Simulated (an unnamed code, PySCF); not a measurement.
# C2H6O (SMILES COC): properties at several levels of theory

```json
[
 {"quantity": "dipole moment", "value": "1.26 D", "level": "B3LYP/def2-TZVPD, PySCF", "conditions": "[1]"},
 {"quantity": "dipole moment", "value": "1.12 D", "level": "PBE/def2-TZVPD, PySCF", "conditions": "[2]"},
 {"quantity": "dipole moment", "value": "1.15 D", "level": "PBE/def2-TZVPD, PySCF", "conditions": "[1]"},
 {"quantity": "dipole moment", "value": "1.28 D", "level": "ωB97X/def2-TZVPD, PySCF", "conditions": "[2]"},
 {"quantity": "highest occupied level", "value": "-7.23 eV", "level": "B3LYP/def2-TZVPD, PySCF", "conditions": "[1]"},
 {"quantity": "highest occupied level", "value": "-5.89 eV", "level": "PBE/def2-TZVPD, PySCF", "conditions": "[2]"},
 {"quantity": "highest occupied level", "value": "-5.87 eV", "level": "PBE/def2-TZVPD, PySCF", "conditions": "[1]"},
 {"quantity": "highest occupied level", "value": "-9.93 eV", "level": "ωB97X/def2-TZVPD, PySCF", "conditions": "[2]"},
 {"quantity": "mean static polarisability", "value": "34.2 bohr³", "level": "B3LYP/def2-TZVPD, PySCF", "conditions": "[1]"},
 {"quantity": "mean static polarisability", "value": "35.5 bohr³", "level": "PBE/def2-TZVPD, PySCF", "conditions": "[2]"},
 {"quantity": "mean static polarisability", "value": "35.6 bohr³", "level": "PBE/def2-TZVPD, PySCF", "conditions": "[1]"},
 {"quantity": "mean static polarisability", "value": "33.3 bohr³", "level": "ωB97X/def2-TZVPD, PySCF", "conditions": "[2]"},
 {"quantity": "orbital gap", "value": "7.35 eV", "level": "B3LYP/def2-TZVPD, PySCF", "conditions": "[1]"},
 {"quantity": "orbital gap", "value": "5.67 eV", "level": "PBE/def2-TZVPD, PySCF", "conditions": "[1]"},
 {"quantity": "orbital gap", "value": "5.68 eV", "level": "PBE/def2-TZVPD, PySCF", "conditions": "[2]"},
 {"quantity": "orbital gap", "value": "11.96 eV", "level": "ωB97X/def2-TZVPD, PySCF", "conditions": "[2]"},
 {"quantity": "atomisation energy", "value": "799.5 kcal/mol", "level": "CCSD(T)/CBS(cc-pVTZ,cc-pVQZ) + [CCSDT(Q) - CCSD(T)]/cc-pVDZ + core + X2C, the unnamed code", "conditions": "[3]"},
 {"quantity": "atomisation energy De", "value": "798.6 kcal/mol", "level": "RI-MP2/CBS(aug-cc-pVTZ,aug-cc-pVQZ)+[CCSD(T)-MP2]/aug-cc-pVTZ, the unnamed code", "conditions": "[4]"},
 {"quantity": "dipole moment", "value": "1.3 D", "level": "measured (NIST CCCBDB, as tabulated in the package chemicals)", "conditions": "[5]"}
]
```

[1] gas phase, geometry B3LYP-D3(BJ)/def2-TZVP. [2] gas phase, geometry PBE0-D3(BJ)/def2-TZVP. [3] electronic, to ground-state atoms. No spin-orbit coupling. [4] geometry B3LYP-D3(BJ)/def2-TZVP (unnamed code). Frozen core, no spin-orbit coupling. [5] gas phase.

Read each number with its level of theory.
